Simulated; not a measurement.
# Which is lower?

The two ends of one reaction step of CH2ClF2 (charge -1), singlet (PBE0-D4/def2-TZVPD).

A:

F1  (0.547, -2.182, 0.446)
C2  (-0.190, 0.304, -0.087)
F3  (-0.370, 0.537, -1.432)
Cl4  (0.929, 1.579, 0.541)
H5  (0.228, -0.749, 0.125)
H6  (-1.143, 0.510, 0.406)
(Å)

B:

```xyz
6
angstrom
F -0.4087 -1.5259 0.5371
C -0.0596 -0.4458 -0.2268
F -0.8207 -0.5042 -1.3622
Cl 0.5380 2.5455 1.2521
H 0.9884 -0.5601 -0.5157
H -0.2375 0.4907 0.3155
```

Computed with an electronic-structure code (basis: def2-TZVPPD); correlated methods freeze the cores. B3LYP uses VWN-RPA correlation.

Which structure is lower at CCSD(T), and by how much? (To be estimated.)

By the calculation: B, by 123.4 kJ/mol (electronic energy, against the other). By their contacts, A is a complex of CH₂ClF ([F][CH2][Cl]) + F, total charge -1 and B is a complex of CH₂F₂ ([F][CH2][F]) + Cl, total charge -1.

All methods give the same order:

```tsv
method	E(B) − E(A) (kJ/mol)
SPW92	-97.3
PBE-D4	-98.3
BLYP-D4	-100.1
r2SCAN-D4	-118.2
B97M-V	-129.4
PBE0-D4	-119.4
B3LYP-D4	-117.3
r2SCAN0-D4	-131.6
BHLYP-D4	-139.9
CAM-B3LYP-D4	-122.6
wB97X-V	-123.4
wB97M-V	-124.2
B2PLYP	-119.6
PBE-QIDH	-127.7
RPA on PBE	-116.6
HF	-182.4
MP2	-116.4
CCSD	-132.9
CCSD(T)	-123.4
```

T1 diagnostic: at most 0.015.

Labels in which every atom is bracketed show which atoms are joined, not bond orders.

For scale, one of the runs: CCSD(T)/def2-TZVPPD, 202 basis functions, launched by `dft run in.yaml --threads 4 --pin off --events-out ev --progress --plain --max-ram 9574MiB`. Time: 63 s of wall clock on 4 CPU threads of an Arm Neoverse V1; the host was shared. Peak host memory: 2.7 GiB.
